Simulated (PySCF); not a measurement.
# NH3: NMR shifts at several levels of theory

Aim: compute the NMR shifts of NH3 (`N`) at several levels, and see how far they spread and what each costs.

The runs use PySCF 2.14.0, with density-fitted response routines of our own; the level of theory stands in each step. All values are computed, except where a source is named. Atoms count from 0, in the outputs and in this text.

### Step 1. The starting structure

4 atoms, charge 0, multiplicity 1; geometry from: GFN2-xTB.

Bonds of the start (Å): N0–H1 1.01, N0–H2 1.01, N0–H3 1.01.

### Step 2. Shielding tensors: mPW1PW91/def2-QZVP

The job: settings as JSON, then the geometry in Å.

```
{"job": {"kind": "nmr", "xc": "mPW1PW91", "basis": "def2-QZVP", "pop": false}, "charge": 0, "multiplicity": 1}
N      0.005567     0.002694     0.269341
H      0.924501    -0.196064    -0.106804
H     -0.630350    -0.700539    -0.086466
H     -0.289484     0.898682    -0.098925
```

With the program's defaults for keys left out, this is: GIAO mPW1PW91/def2-QZVP NMR shielding, non-relativistic, gas phase.

Launch:

```console
> OMP_NUM_THREADS=1 python probes_run.py task.json out
```

The driver reads the jobs from task.json and runs them one after another.

The program printed:

```text
coarse grid: 2928 points
cycle   1  E = -56.5454233136  dE = -9.240e-02  |g| = 3.829e-01  |ddm| = 8.837e-01
cycle   2  E = -56.5196593939  dE =  2.576e-02  |g| = 5.265e-01  |ddm| = 7.049e-01
cycle   3  E = -56.5776864761  dE = -5.803e-02  |g| = 1.591e-02  |ddm| = 3.988e-01
cycle   4  E = -56.5777304770  dE = -4.400e-05  |g| = 3.610e-03  |ddm| = 1.766e-02
cycle   5  E = -56.5777328727  dE = -2.396e-06  |g| = 2.628e-04  |ddm| = 3.388e-03
final grid: 27112 points
cycle   6  E = -56.5743164852  dE = -4.807e-05  |g| = 4.372e-03  |ddm| = 5.218e-02
cycle   7  E = -56.5743137744  dE =  2.711e-06  |g| = 5.658e-03  |ddm| = 4.425e-03
cycle   8  E = -56.5743200022  dE = -6.228e-06  |g| = 1.889e-04  |ddm| = 2.917e-03
cycle   9  E = -56.5743200095  dE = -7.309e-09  |g| = 4.503e-05  |ddm| = 2.119e-04
cycle  10  E = -56.5743200099  dE = -4.212e-10  |g| = 3.711e-06  |ddm| = 6.195e-05
converged SCF energy = -56.5743200099

GIAO shielding tensors (ppm)
atom      isotropic    diamagn.    paramagn.     s11        s22        s33       span
  0 N      262.197     315.447     -53.250    230.128    278.224    278.240     48.112
  1 H       31.599      31.301       0.298     25.934     26.800     42.063     16.129
  2 H       31.596      31.303       0.293     25.932     26.797     42.059     16.126
  3 H       31.597      31.301       0.296     25.933     26.797     42.060     16.127
```

Wall time 2 s (1 thread of Intel Xeon at 2.30GHz, shared host); peak memory 0.43 GiB.

Shifts follow as δ = σ(reference) − σ, with reference shieldings (ppm) from runs at the same level and on the same kind of geometry: ¹⁵N NH3 262.2. The references are single molecules in the gas phase, so shifts against H2O, NH3, PH3, H3PO4 or CFCl3 are not on the usual liquid scales and can be off by tens of ppm. This molecule is itself the reference for ¹⁵N, where its shift is zero by definition. Atoms listed in one row are averaged.

| atoms | environment | σ (ppm) | δ (ppm) |
| --- | --- | --- | --- |
| H1, H2, H3 | hydrogen on a nitrogen | 31.60 | – |
| N0 | nitrogen bonded to 3 H | 262.2 | 0.0 |

### Step 3. Nuclear shieldings: WP04/def2-QZVP

The job: settings as JSON, then the geometry in Å.

```
{"job": {"kind": "nmr", "xc": "WP04", "basis": "def2-QZVP", "pop": false}, "charge": 0, "multiplicity": 1}
N      0.005567     0.002694     0.269341
H      0.924501    -0.196064    -0.106804
H     -0.630350    -0.700539    -0.086466
H     -0.289484     0.898682    -0.098925
```

Method: GIAO WP04/def2-QZVP NMR shielding, non-relativistic, gas phase.

The program printed:

```text
coarse grid: 2928 points
cycle   1  E = -57.8773270658  dE = -5.235e-02  |g| = 6.243e-01  |ddm| = 9.041e-01
cycle   2  E = -57.7594746285  dE =  1.179e-01  |g| = 9.505e-01  |ddm| = 9.885e-01
cycle   3  E = -57.9566455835  dE = -1.972e-01  |g| = 2.533e-02  |ddm| = 6.998e-01
cycle   4  E = -57.9568016529  dE = -1.561e-04  |g| = 4.427e-03  |ddm| = 1.362e-02
cycle   5  E = -57.9568050887  dE = -3.436e-06  |g| = 7.714e-04  |ddm| = 4.800e-03
final grid: 27112 points
cycle   6  E = -57.9527258358  dE = -8.279e-05  |g| = 5.773e-03  |ddm| = 6.879e-02
cycle   7  E = -57.9527191594  dE =  6.676e-06  |g| = 7.961e-03  |ddm| = 5.009e-03
cycle   8  E = -57.9527313871  dE = -1.223e-05  |g| = 5.020e-04  |ddm| = 3.836e-03
cycle   9  E = -57.9527314356  dE = -4.848e-08  |g| = 9.503e-05  |ddm| = 4.269e-04
cycle  10  E = -57.9527314374  dE = -1.802e-09  |g| = 4.492e-06  |ddm| = 1.226e-04
cycle  11  E = -57.9527314374  dE = -3.993e-12  |g| = 3.619e-07  |ddm| = 2.363e-06
converged SCF energy = -57.9527314374

GIAO shielding tensors (ppm)
atom      isotropic    diamagn.    paramagn.     s11        s22        s33       span
  0 N      249.028     314.128     -65.100    218.149    264.459    264.476     46.327
  1 H       31.723      31.390       0.333     26.272     27.487     41.411     15.139
  2 H       31.720      31.391       0.329     26.270     27.483     41.407     15.137
  3 H       31.721      31.390       0.331     26.271     27.484     41.408     15.137
```

Wall time 2.4 s (1 thread of Intel Xeon at 2.30GHz, shared host); peak memory 0.43 GiB.

This run: σ N0 249.0, H1 31.72 ppm (means over like atoms).

### Step 4. Nuclear shieldings: B97-2/def2-QZVP

The job: settings as JSON, then the geometry in Å.

```
{"job": {"kind": "nmr", "xc": "B97-2", "basis": "def2-QZVP", "pop": false}, "charge": 0, "multiplicity": 1}
N      0.005567     0.002694     0.269341
H      0.924501    -0.196064    -0.106804
H     -0.630350    -0.700539    -0.086466
H     -0.289484     0.898682    -0.098925
```

Level: GIAO B97-2/def2-QZVP NMR shielding, non-relativistic, gas phase.

The program printed:

```text
coarse grid: 2928 points
cycle   1  E = -56.5399666015  dE = -8.986e-02  |g| = 3.881e-01  |ddm| = 8.847e-01
cycle   2  E = -56.5091315819  dE =  3.084e-02  |g| = 5.508e-01  |ddm| = 7.197e-01
cycle   3  E = -56.5733717768  dE = -6.424e-02  |g| = 1.533e-02  |ddm| = 4.071e-01
cycle   4  E = -56.5734126053  dE = -4.083e-05  |g| = 3.832e-03  |ddm| = 1.529e-02
cycle   5  E = -56.5734153164  dE = -2.711e-06  |g| = 3.063e-04  |ddm| = 4.523e-03
final grid: 27112 points
cycle   6  E = -56.5689651102  dE = -6.730e-05  |g| = 1.760e-03  |ddm| = 5.237e-02
cycle   7  E = -56.5689652112  dE = -1.010e-07  |g| = 1.093e-03  |ddm| = 1.559e-03
cycle   8  E = -56.5689653677  dE = -1.565e-07  |g| = 6.149e-04  |ddm| = 7.512e-04
cycle   9  E = -56.5689654428  dE = -7.509e-08  |g| = 5.514e-05  |ddm| = 3.595e-04
cycle  10  E = -56.5689654435  dE = -6.181e-10  |g| = 2.863e-06  |ddm| = 7.594e-05
converged SCF energy = -56.5689654435

GIAO shielding tensors (ppm)
atom      isotropic    diamagn.    paramagn.     s11        s22        s33       span
  0 N      261.433     314.580     -53.147    229.662    277.311    277.328     47.666
  1 H       31.656      31.380       0.275     26.025     26.921     42.021     15.996
  2 H       31.652      31.382       0.271     26.023     26.918     42.016     15.993
  3 H       31.653      31.380       0.273     26.024     26.918     42.017     15.994
```

It took 1.9 s on 1 thread of Intel Xeon at 2.30GHz, shared host; peak memory 0.43 GiB.

In short: σ N0 261.4, H1 31.65 ppm (means over like atoms).

### Step 5. NMR shieldings: BHandHLYP/def2-QZVP

The job: settings as JSON, then the geometry in Å.

```
{"job": {"kind": "nmr", "xc": "BHandHLYP", "basis": "def2-QZVP", "pop": false}, "charge": 0, "multiplicity": 1}
N      0.005567     0.002694     0.269341
H      0.924501    -0.196064    -0.106804
H     -0.630350    -0.700539    -0.086466
H     -0.289484     0.898682    -0.098925
```

With the program's defaults for keys left out, this is: GIAO BHandHLYP/def2-QZVP NMR shielding, non-relativistic, gas phase.

The program printed:

```text
coarse grid: 2928 points
cycle   1  E = -56.5313708102  dE = -1.167e-01  |g| = 3.122e-01  |ddm| = 8.866e-01
cycle   2  E = -56.5334821201  dE = -2.111e-03  |g| = 3.133e-01  |ddm| = 4.316e-01
cycle   3  E = -56.5531170969  dE = -1.963e-02  |g| = 1.795e-02  |ddm| = 1.877e-01
cycle   4  E = -56.5531791805  dE = -6.208e-05  |g| = 3.211e-03  |ddm| = 1.131e-02
cycle   5  E = -56.5531817631  dE = -2.583e-06  |g| = 3.324e-04  |ddm| = 3.216e-03
final grid: 27112 points
cycle   6  E = -56.5516347900  dE = -1.916e-05  |g| = 2.325e-03  |ddm| = 3.639e-02
cycle   7  E = -56.5516348019  dE = -1.198e-08  |g| = 2.227e-03  |ddm| = 2.000e-03
cycle   8  E = -56.5516357449  dE = -9.430e-07  |g| = 1.324e-04  |ddm| = 1.116e-03
cycle   9  E = -56.5516357500  dE = -5.097e-09  |g| = 1.897e-05  |ddm| = 1.112e-04
cycle  10  E = -56.5516357502  dE = -2.023e-10  |g| = 5.609e-06  |ddm| = 3.561e-05
converged SCF energy = -56.5516357502

GIAO shielding tensors (ppm)
atom      isotropic    diamagn.    paramagn.     s11        s22        s33       span
  0 N      261.124     312.835     -51.711    230.510    276.422    276.440     45.931
  1 H       31.515      31.053       0.461     25.804     26.679     42.060     16.257
  2 H       31.511      31.053       0.458     25.802     26.676     42.056     16.254
  3 H       31.512      31.052       0.460     25.803     26.676     42.057     16.254
```

It took 2.3 s on 1 thread of Intel Xeon at 2.30GHz, shared host; peak memory 0.43 GiB.

This run: σ N0 261.1, H1 31.51 ppm (means over like atoms).

### Step 6. NMR shieldings: CAM-B3LYP/def2-QZVP

The job: settings as JSON, then the geometry in Å.

```
{"job": {"kind": "nmr", "xc": "CAM-B3LYP", "basis": "def2-QZVP", "pop": false}, "charge": 0, "multiplicity": 1}
N      0.005567     0.002694     0.269341
H      0.924501    -0.196064    -0.106804
H     -0.630350    -0.700539    -0.086466
H     -0.289484     0.898682    -0.098925
```

With the program's defaults for keys left out, this is: GIAO CAM-B3LYP/def2-QZVP NMR shielding, non-relativistic, gas phase.

The program printed:

```text
coarse grid: 2928 points
cycle   1  E = -56.5367712788  dE = -1.127e-01  |g| = 3.525e-01  |ddm| = 8.961e-01
cycle   2  E = -56.5337828897  dE =  2.988e-03  |g| = 3.970e-01  |ddm| = 5.095e-01
cycle   3  E = -56.5645327886  dE = -3.075e-02  |g| = 1.944e-02  |ddm| = 2.231e-01
cycle   4  E = -56.5645959597  dE = -6.317e-05  |g| = 3.998e-03  |ddm| = 1.009e-02
cycle   5  E = -56.5645999091  dE = -3.949e-06  |g| = 5.515e-04  |ddm| = 5.379e-03
final grid: 27112 points
cycle   6  E = -56.5625695879  dE = -3.416e-05  |g| = 3.109e-03  |ddm| = 4.622e-02
cycle   7  E = -56.5625692755  dE =  3.125e-07  |g| = 3.210e-03  |ddm| = 2.570e-03
cycle   8  E = -56.5625711746  dE = -1.899e-06  |g| = 1.996e-04  |ddm| = 1.572e-03
cycle   9  E = -56.5625711833  dE = -8.647e-09  |g| = 2.237e-05  |ddm| = 1.469e-04
cycle  10  E = -56.5625711835  dE = -1.980e-10  |g| = 5.657e-06  |ddm| = 5.225e-05
converged SCF energy = -56.5625711835

GIAO shielding tensors (ppm)
atom      isotropic    diamagn.    paramagn.     s11        s22        s33       span
  0 N      263.193     312.138     -48.945    230.830    279.366    279.384     48.554
  1 H       31.523      31.124       0.399     25.860     26.694     42.015     16.155
  2 H       31.520      31.124       0.396     25.858     26.691     42.010     16.152
  3 H       31.521      31.123       0.398     25.859     26.691     42.012     16.152
```

Run time: 3.2 s. Hardware: 1 thread of Intel Xeon at 2.30GHz, shared host; peak memory 0.44 GiB.

This run: σ N0 263.2, H1 31.52 ppm (means over like atoms).

### Step 7. NMR shieldings: wB97X-D/def2-QZVP

The job: settings as JSON, then the geometry in Å.

```
{"job": {"kind": "nmr", "xc": "wB97X-D", "basis": "def2-QZVP", "pop": false}, "charge": 0, "multiplicity": 1}
N      0.005567     0.002694     0.269341
H      0.924501    -0.196064    -0.106804
H     -0.630350    -0.700539    -0.086466
H     -0.289484     0.898682    -0.098925
```

Level: GIAO wB97X-D/def2-QZVP NMR shielding, non-relativistic, gas phase.

The program printed:

```text
coarse grid: 2928 points
cycle   1  E = -56.5461147266  dE = -1.239e-01  |g| = 3.443e-01  |ddm| = 9.155e-01
cycle   2  E = -56.5523941215  dE = -6.279e-03  |g| = 3.364e-01  |ddm| = 4.422e-01
cycle   3  E = -56.5736455734  dE = -2.125e-02  |g| = 2.047e-02  |ddm| = 1.610e-01
cycle   4  E = -56.5737346370  dE = -8.906e-05  |g| = 5.354e-03  |ddm| = 2.208e-02
cycle   5  E = -56.5737458060  dE = -1.117e-05  |g| = 9.111e-04  |ddm| = 1.206e-02
cycle   6  E = -56.5737463730  dE = -5.671e-07  |g| = 1.532e-04  |ddm| = 3.425e-03
final grid: 27112 points
cycle   7  E = -56.5715479346  dE = -9.367e-05  |g| = 5.954e-03  |ddm| = 6.473e-02
cycle   8  E = -56.5715484699  dE = -5.354e-07  |g| = 5.682e-03  |ddm| = 6.725e-03
cycle   9  E = -56.5715542900  dE = -5.820e-06  |g| = 2.566e-04  |ddm| = 2.708e-03
cycle  10  E = -56.5715543160  dE = -2.607e-08  |g| = 4.611e-05  |ddm| = 6.452e-04
cycle  11  E = -56.5715543182  dE = -2.168e-09  |g| = 1.699e-05  |ddm| = 1.331e-04
cycle  12  E = -56.5715543185  dE = -2.761e-10  |g| = 3.133e-06  |ddm| = 3.889e-05
converged SCF energy = -56.5715543185

GIAO shielding tensors (ppm)
atom      isotropic    diamagn.    paramagn.     s11        s22        s33       span
  0 N      262.042     317.197     -55.155    230.461    277.828    277.837     47.376
  1 H       31.585      31.332       0.253     25.917     26.799     42.037     16.120
  2 H       31.582      31.339       0.243     25.915     26.796     42.034     16.119
  3 H       31.582      31.332       0.250     25.916     26.797     42.035     16.119
```

Wall time 3.5 s (1 thread of Intel Xeon at 2.30GHz, shared host); peak memory 0.44 GiB.

This run: σ N0 262.0, H1 31.58 ppm (means over like atoms).

(Part 1 of 2 ends here.)
